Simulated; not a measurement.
The input, for the program:

```yaml
crystal:
  periodic: [false, false, false]
  atoms:
    - {symbol: B, position_ang: [0.000000, 0.000000, 0.000000]}
    - {symbol: N, position_ang: [0.000000, 0.000000, 1.468000]}
basis:
  gaussian: {orbitals: def2-SVP, fitting: {mean_field: def2-universal-jkfit}}
magnetization: {spin_polarized: false, initial_magnetization: 3}
hamiltonian: {xc: {name: r2SCAN}}
correlation: {method: bccd_t, electrons: valence}
output: {forces: true}
```

```sh
$ dft run in.yaml --threads 1 --pin off --events-out ev --progress --plain --max-ram 2393MiB
```

**Question.** One thing in this input was set wrong on purpose, beside settings that are merely unusual. What is the gravest fault, and what does the program do?

**Answer.** Multiplicity of wrong parity. How the run ends: refused.
```
Error: a molecule whose nuclei and cores have a total charge of 12 cannot have a net charge of 0 together with 3 unpaired electrons
```

Timing: the BCCD(T)/def2-SVP run behind this (2 atoms in its input) lasted 0.03 s of wall time on one thread of Arm Neoverse V2. The host was shared, and the program was a development build.
